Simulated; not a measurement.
Input file for the program: R-CCSD(T)/aug-cc-pVDZ on C2H2 (SMILES C#C).

Input:
```yaml
crystal:
  periodic: [false, false, false]
  atoms:
    - {symbol: C, position_ang: [0.05906047, 0.53007955, -0.26258428]}
    - {symbol: C, position_ang: [-0.10872583, -0.65430356, -0.22625497]}
    - {symbol: H, position_ang: [0.20757844, 1.58185548, -0.29305975]}
    - {symbol: H, position_ang: [-0.25793945, -1.70579050, -0.19013351]}
basis:
  gaussian:
    orbitals: aug-cc-pVDZ
magnetization: {spin_polarized: false}
correlation: {method: ccsd_t, electrons: outside_noble_gas}
scf: {lower_state_search: off}
```

It printed:

```
WARN dft: RAYON_NUM_THREADS=1 ignored (pool sized by the plan → 1); use --threads N
Functional definition: HF
these checks for a lower state are left out or cut short: stability, starts, cluster_reference, orbital_swaps, neighbouring_geometries, increment
integrals: 0.04 GiB planned
648 factors; integrals over basis functions are off by at most 1.0e-3 eV
mean field: 0.09 GiB planned
mean field evaluation 1: about -2089.0847 eV, gradient 2.3e1 eV
mean field evaluation 2: about -2089.0849 eV, gradient 2.3e1 eV
mean field evaluation 4: about -2090.6049 eV, gradient 1.6e0 eV
mean field evaluation 8: about -2090.6149 eV, gradient 3.5e-5 eV
mean field -2090.61485191 eV, -76.8286787379 hartree, gradient 1.6e-6 eV, S^2 0.000000; 0 other end points of the search recorded, 0 dependent functions left out
2 core orbitals not correlated
reference -2090.61485191 eV, -76.8286787379 hartree; 5, 5 occupied and 57, 57 virtual orbitals, 648 factors
second order -7.12500741 eV of doubles, -0.00000000 eV of singles
coupled cluster: 0.13 GiB planned
cycle   1  -7.27527900 eV  change   -1.5e-1 eV  update   6.5e-2
cycle   2  -7.50634557 eV  change   -2.3e-1 eV  update   2.2e-2
cycle   3  -7.56100600 eV  change   -5.5e-2 eV  update   1.0e-2
cycle   4  -7.56674814 eV  change   -5.7e-3 eV  update   3.1e-3
cycle   5  -7.56794208 eV  change   -1.2e-3 eV  update   7.5e-4
cycle   6  -7.56802769 eV  change   -8.6e-5 eV  update   1.9e-4
cycle   7  -7.56809717 eV  change   -6.9e-5 eV  update   4.3e-5
cycle   8  -7.56811441 eV  change   -1.7e-5 eV  update   1.3e-5
cycle   9  -7.56810979 eV  change    4.6e-6 eV  update   3.3e-6
perturbative correction -0.32919823 eV, -0.0120978119 hartree
Total energy: -2098.51215992 eV, -77.1188994546 hartree
Checks for a lower state left out: stability, starts, cluster_reference, orbital_swaps, neighbouring_geometries, increment
```

Self-consistency was reached.

Cost: around 0.9 core-seconds (rough).
